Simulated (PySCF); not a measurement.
The multiplicity was assumed; other spin states weren't computed. The geometry has D3d symmetry (within 0.05 Å) and had no frequency check at the DFT level, so a distortion to lower symmetry isn't ruled out.

```xyz
20

C      0.2024     2.0639     0.0316
C      0.9538     1.4972     1.0676
C      0.6636     1.4317    -1.1831
C      1.7738     0.5413    -0.9285
C      1.9496     0.5337     0.4598
C     -1.2418     1.6463     0.2131
C      0.0290     0.7012     1.8425
C     -1.3238     0.8396     1.3541
C     -0.4188     0.6827    -1.7662
C     -1.5659     0.7881    -0.9027
C      1.3238    -0.8396    -1.3541
C     -0.0290    -0.7012    -1.8425
C      1.5659    -0.7881     0.9027
C      1.2418    -1.6463    -0.2131
C      0.4188    -0.6827     1.7663
C     -1.7738    -0.5412     0.9285
C     -0.6636    -1.4317     1.1831
C     -1.9496    -0.5337    -0.4598
C     -0.9538    -1.4972    -1.0675
C     -0.2024    -2.0639    -0.0316
```

Charge 0, multiplicity 1.

Task: Give the Mulliken and meta-Löwdin atomic charges from CAM-B3LYP-D3(BJ)/def2-SVP (PySCF).

Result: 
```
atom  Mulliken (e)  meta-Löwdin (e)
----  ------------  ---------------
C1            0.04            -0.03
C2            0.03            -0.02
C3           -0.13             0.05
C4            0.04            -0.03
C5            0.04            -0.03
C6            0.04            -0.03
C7           -0.12             0.05
C8            0.03            -0.02
C9            0.15             0.01
C10          -0.13             0.05
C11           0.03            -0.02
C12          -0.12             0.05
C13          -0.13             0.05
C14           0.04            -0.03
C15           0.15             0.01
C16           0.04            -0.03
C17          -0.13             0.05
C18           0.04            -0.03
C19           0.03            -0.02
C20           0.04            -0.03
```
